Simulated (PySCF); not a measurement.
The aim was a calculation of H$_{3}$N, charge -1, doublet, at the geometry of the source list (a state made from the parent by changing its charge; the spin is typed, not shown lowest) (with the correct input its highest filled SCF level lies above zero, so its values depend strongly on the basis, on diffuse functions most of all) with HF/aug-cc-pVDZ (PySCF).

The PySCF input:
```python
from pyscf import gto, scf

mol = gto.M(
    atom='''
N     0.00170075   -0.00736993    0.52137544
H    -1.09830882   -1.40293267   -0.18991748
H    -0.66877408    1.65558906   -0.14834350
H     1.76538215   -0.24547542   -0.18311446
''',
    basis='aug-cc-pvdz',
    charge=-1,
    spin=1,
    verbose=3,
)

mf = scf.UHF(mol)
mf.kernel()
mf.analyze()
```

The log (banner, timings and long lists left out):

```
converged SCF energy = -55.7734808666869  <S^2> = 0.77320387  2S+1 = 2.0230708
**** MO energy ****
                             alpha | beta                alpha | beta
MO #1   energy= -15.5606579120132  | -15.5317247606771  occ= 1 | 1
MO #2   energy= -0.852495692738462 | -0.737493621744892 occ= 1 | 1
MO #3   energy= -0.357372817035567 | -0.204808866744908 occ= 1 | 1
MO #4   energy= -0.218201088976034 | -0.204805581414953 occ= 1 | 1
MO #5   energy= -0.218196579721412 | -0.105068704689843 occ= 1 | 1
MO #6   energy= -0.0896437507132246 | 0.181045725458516  occ= 1 | 0
MO #7   energy= 0.173536111611075  | 0.181046377428291  occ= 0 | 0
MO #8   energy= 0.173536761364333  | 0.190103124706806  occ= 0 | 0
MO #9   energy= 0.213854440533276  | 0.27027852087653   occ= 0 | 0
MO #10  energy= 0.256580571133962  | 0.270283029266529  occ= 0 | 0
MO #11  energy= 0.256583969015045  | 0.279630819178586  occ= 0 | 0
MO #12  energy= 0.311891352765701  | 0.367428983585579  occ= 0 | 0
MO #13  energy= 0.362783060633584  | 0.368174383248908  occ= 0 | 0
MO #14  energy= 0.362783569763166  | 0.368175050197837  occ= 0 | 0

To work with the spin densities directly, `use mulliken_meta_spin()` only printing them here.

 ** Mulliken spin pop alpha/beta on meta-lowdin orthogonal AOs **
 ** Mulliken Spin Density (per atom)  **
spin density of  0 N =      0.74064
spin density of  1 H =      0.08646
spin density of  2 H =      0.08645
spin density of  3 H =      0.08645
 ** Mulliken pop alpha/beta on meta-lowdin orthogonal AOs **
 ** Mulliken atomic charges   ( Nelec_alpha | Nelec_beta ) **
charge of  0N =     -0.17534  (     3.95799      3.21735 )
charge of  1H =     -0.27490  (     0.68068      0.59422 )
charge of  2H =     -0.27488  (     0.68067      0.59421 )
charge of  3H =     -0.27489  (     0.68067      0.59422 )

WARN: System has nonzero charge -1; the dipole moment is origin-dependent.
Location of origin: [0. 0. 0.]

Dipole moment(X, Y, Z, Debye):  0.00140, -0.00552,  0.41930
```

### Question
Find the mistake and give the fix.

### Answer
Coordinates in bohr were typed where the program reads ångström. The run ends without an error, but with the wrong result: -55.77348 Eh against -56.16985 Eh for the correct input (248.7 kcal/mol). Signs: nuclear repulsion 6.32 Eh in place of 11.94 Eh; <S^2> 0.77 in place of 0.75. Mend: convert the coordinates to ångström or declare the unit.
```diff
     atom='''
-N     0.00170075   -0.00736993    0.52137544
-H    -1.09830882   -1.40293267   -0.18991748
-H    -0.66877408    1.65558906   -0.14834350
-H     1.76538215   -0.24547542   -0.18311446
+N     0.000900   -0.003900    0.275900
+H    -0.581200   -0.742400   -0.100500
+H    -0.353900    0.876100   -0.078500
+H     0.934200   -0.129900   -0.096900
 ''',
```
